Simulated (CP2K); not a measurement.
# DFTB3-DIAG-D3(BJ) run of [C3H9P2]+ (SMILES C[P+]1(P)CC1)

Aim: the vertical singlet–triplet gap of [C3H9P2]+ at DFTB3-DIAG-D3(BJ), from 2 runs. 

The calculation is run with CP2K 2026.2.

1 further run of the same task is left out (it didn't finish).

**1. The molecule**

The species is [C3H9P2]+ (14 atoms), meant as a singlet with charge +1. SMILES: `C[P+]1(P)CC1`. The coordinates come from a GFN2-xTB relaxation. This is one conformer, not always the lowest.

Bond lengths: C1–P2 1.821 Å, P2–P3 2.177 Å, P2–C4 1.818 Å, P2–C5 1.810 Å, C4–C5 1.530 Å, C1–H6 1.090 Å, C1–H7 1.090 Å, C1–H8 1.089 Å, P3–H9 1.403 Å, P3–H10 1.404 Å, C4–H11 1.083 Å, C4–H12 1.082 Å, C5–H13 1.083 Å, C5–H14 1.083 Å. Some angles: C1–P2–P3 118.0°, C1–P2–C4 114.2°, C1–P2–C5 111.4°, P3–P2–C4 126.0°, P3–P2–C5 117.4°, C4–P2–C5 49.9°, P2–C4–C5 64.8°, P2–C5–C4 65.3°, P2–C1–H6 110.0°, P2–C1–H7 109.1°.

**2. The energy at DFTB3-DIAG-D3(BJ)**

Input file gas.inp:

```
&global
  project gas
  run_type ENERGY
  print_level MEDIUM
&end

&force_eval
  method QUICKSTEP
  &dft
    charge 1
    &qs
      method DFTB
      eps_default 1.0E-10
      &dftb
        self_consistent T
        diagonal_dftb3 T
        hb_sr_gamma T
        dispersion T
        &parameter
          param_file_path DFTB/scc
          param_file_name scc_parameter
          uff_force_field uff_table
          dispersion_type D3(BJ)
          dispersion_parameter_file dftd3.dat
          d3bj_scaling 1.0 0.5719 0.5883 3.6017
        &end
      &end
    &end
    &poisson
      periodic NONE
      poisson_solver ANALYTIC
    &end
    &scf
      scf_guess ATOMIC
      eps_scf 1.0E-06
      max_scf 40
      &ot
        minimizer DIIS
        preconditioner FULL_ALL
      &end
      &outer_scf
        eps_scf 1.0E-06
        max_scf 5
      &end
    &end
    &print
      &moments
        periodic F
        reference COM
        max_moment 1
      &end
      &mo_cubes
        nlumo 1
        nhomo -1
        write_cube F
      &end
      &hirshfeld OFF
      &end
    &end
  &end
  &subsys
    &cell
      abc 14.8 14.2 14.8
      periodic NONE
    &end
    &coord
      UNIT bohr
      C     -2.9654149     1.8504576     0.7365774
      P      0.1326777     0.3732020     0.4875304
      P      3.1987394     1.9267837     2.7494759
      C      0.1050877    -2.7061823    -1.0338125
      C      0.8456335    -0.4951649    -2.7425973
      H     -3.7970645     1.4364942     2.5746007
      H     -2.7570348     3.8899067     0.5385342
      H     -4.1902220     1.1264846    -0.7513362
      H      4.8263038    -0.0094864     1.9532587
      H      2.4389939     0.5983818     4.9158391
      H      1.5687561    -4.0413494    -0.5233785
      H     -1.7164382    -3.5849616    -1.3385119
      H     -0.4827305     0.0502478    -4.2005021
      H      2.7927129    -0.4148138    -3.3656589
    &end
    &topology
      &center_coordinates
      &end
    &end
    &kind C
      dftb3_param -0.1492
    &end
    &kind P
      dftb3_param -0.14
    &end
    &kind H
      dftb3_param -0.1857
    &end
  &end
&end
```

Launch:

```
OMP_NUM_THREADS=1 cp2k.psmp gas.inp > gas.out
```

Output:

```text
CP2K| version string:                                       CP2K version 2026.2
[...]
 GLOBAL| Method name                                                        CP2K
[...]
 GLOBAL| Run type                                                         ENERGY
[...]
 *** WARNING in qs_kind_types.F:2297 :: Information provided in the input ***
 *** file regarding BASIS for KIND <C> will be ignored!                   ***
 *** WARNING in qs_kind_types.F:2297 :: Information provided in the input ***
 *** file regarding BASIS for KIND <P> will be ignored!                   ***
 *** WARNING in qs_kind_types.F:2297 :: Information provided in the input ***
 *** file regarding BASIS for KIND <H> will be ignored!                   ***
[...]
                             - Atoms:                                         14
[...]
                             - Spherical basis functions:                     39
[...]
 Number of electrons:                                                         30
[...]
     1 OT DIIS     0.15E+00    0.0     0.29810553        -9.0148627248 -9.01E+00
[...]
     8 OT DIIS     0.15E+00    0.0     0.00000040       -11.8399289138 -1.41E-10
  *** SCF run converged in     8 steps ***
[...]
 TB_DIPOLE| Moment [Debye]         -0.91049716      -0.74001215      -0.27894211
 TB_DIPOLE| Derivative [a.u.]       0.00000000       0.00000000       0.00000000
 *** WARNING in qs_scf_post_tb.F:608 :: Printing of MO cube files not ***
 *** implemented for TB methods.                                      ***
 ENERGY| Total FORCE_EVAL ( QS ) energy [hartree]            -11.839928913785172
[...]
```

Run time: 2.2 s. Hardware: 1 thread of AMD EPYC 7R43 (Zen 3), shared host; peak memory 0.19 GiB.

**3. The triplet at the same level**

Input file calc.inp:

```
&GLOBAL
    PROJECT_NAME calc
    RUN_TYPE ENERGY
    PRINT_LEVEL MEDIUM
&END GLOBAL

&FORCE_EVAL
    METHOD QUICKSTEP
    &DFT
        CHARGE 1
        MULTIPLICITY 3
        UKS T
        &QS
            METHOD DFTB
            EPS_DEFAULT 1.0E-10
            &DFTB
                SELF_CONSISTENT T
                DIAGONAL_DFTB3 T
                HB_SR_GAMMA T
                DISPERSION T
                &PARAMETER
                    PARAM_FILE_PATH DFTB/scc
                    PARAM_FILE_NAME scc_parameter
                    UFF_FORCE_FIELD uff_table
                    DISPERSION_TYPE D3(BJ)
                    DISPERSION_PARAMETER_FILE dftd3.dat
                    D3BJ_SCALING 1.0 0.5719 0.5883 3.6017
                &END PARAMETER
            &END DFTB
        &END QS
        &POISSON
            PERIODIC NONE
            POISSON_SOLVER ANALYTIC
        &END POISSON
        &SCF
            SCF_GUESS ATOMIC
            EPS_SCF 1.0E-06
            MAX_SCF 40
            &OT
                MINIMIZER DIIS
                PRECONDITIONER FULL_SINGLE_INVERSE
            &END OT
            &OUTER_SCF
                EPS_SCF 1.0E-06
                MAX_SCF 8
            &END OUTER_SCF
        &END SCF
        &PRINT
            &MOMENTS
                PERIODIC F
                REFERENCE COM
                MAX_MOMENT 1
            &END MOMENTS
            &MO_CUBES
                NLUMO 5
                NHOMO -1
                WRITE_CUBE F
            &END MO_CUBES
            &HIRSHFELD OFF
            &END HIRSHFELD
        &END PRINT
    &END DFT
    &SUBSYS
        &CELL
            ABC 14.8 14.2 14.8
            PERIODIC NONE
        &END CELL
        &COORD
            UNIT bohr
            C     -2.9654149     1.8504576     0.7365774
            P      0.1326777     0.3732020     0.4875304
            P      3.1987394     1.9267837     2.7494759
            C      0.1050877    -2.7061823    -1.0338125
            C      0.8456335    -0.4951649    -2.7425973
            H     -3.7970645     1.4364942     2.5746007
            H     -2.7570348     3.8899067     0.5385342
            H     -4.1902220     1.1264846    -0.7513362
            H      4.8263038    -0.0094864     1.9532587
            H      2.4389939     0.5983818     4.9158391
            H      1.5687561    -4.0413494    -0.5233785
            H     -1.7164382    -3.5849616    -1.3385119
            H     -0.4827305     0.0502478    -4.2005021
            H      2.7927129    -0.4148138    -3.3656589
        &END COORD
        &TOPOLOGY
            &CENTER_COORDINATES
            &END CENTER_COORDINATES
        &END TOPOLOGY
        &KIND C
            DFTB3_PARAM -0.1492
        &END KIND
        &KIND P
            DFTB3_PARAM -0.14
        &END KIND
        &KIND H
            DFTB3_PARAM -0.1857
        &END KIND
    &END SUBSYS
&END FORCE_EVAL
```

Launch:

```
OMP_NUM_THREADS=1 cp2k.psmp calc.inp > calc.out
```

Output:

```text
CP2K| version string:                                       CP2K version 2026.2
[...]
 GLOBAL| Method name                                                        CP2K
[...]
 GLOBAL| Run type                                                         ENERGY
[...]
 *** WARNING in qs_kind_types.F:2297 :: Information provided in the input ***
 *** file regarding BASIS for KIND <C> will be ignored!                   ***
 *** WARNING in qs_kind_types.F:2297 :: Information provided in the input ***
 *** file regarding BASIS for KIND <P> will be ignored!                   ***
 *** WARNING in qs_kind_types.F:2297 :: Information provided in the input ***
 *** file regarding BASIS for KIND <H> will be ignored!                   ***
[...]
                             - Atoms:                                         14
[...]
                             - Spherical basis functions:                     39
[...]
 Number of electrons:                                                         16
[...]
     1 OT DIIS     0.80E-01    0.1     0.09427652        -9.0819447261 -9.08E+00
[...]
    19 OT DIIS     0.80E-01    0.0     0.00000085       -11.6935241595 -3.65E-10
  *** SCF run converged in    19 steps ***
[...]
 TB_DIPOLE| Moment [Debye]         -0.84284799      -1.08769716      -0.50308830
 TB_DIPOLE| Derivative [a.u.]       0.00000000       0.00000000       0.00000000
 *** WARNING in qs_scf_post_tb.F:608 :: Printing of MO cube files not ***
 *** implemented for TB methods.                                      ***
 ENERGY| Total FORCE_EVAL ( QS ) energy [hartree]            -11.693524159468030
[...]
```

Run time: 3.3 s. Hardware: 1 thread of AMD EPYC 7R43 (Zen 3), shared host; peak memory 0.19 GiB.

**4. Outcome**

Level: DFTB3-DIAG-D3(BJ).

| quantity | value |
| --- | --- |
| singlet: total energy | -11.83993 Eh |
| singlet: dispersion energy | -35.79 kJ/mol |
| triplet: total energy | -11.69352 Eh |
| triplet: dispersion energy | -35.79 kJ/mol |
| vertical energy of the triplet above the singlet | 3.984 eV |

**Reading.** The method runs without spin polarisation, so open shells lack the exchange term that lowers high spin: such gaps come out too high and can have the wrong sign. At this shape the triplet lies 3.98 eV (92 kcal/mol) above the singlet.
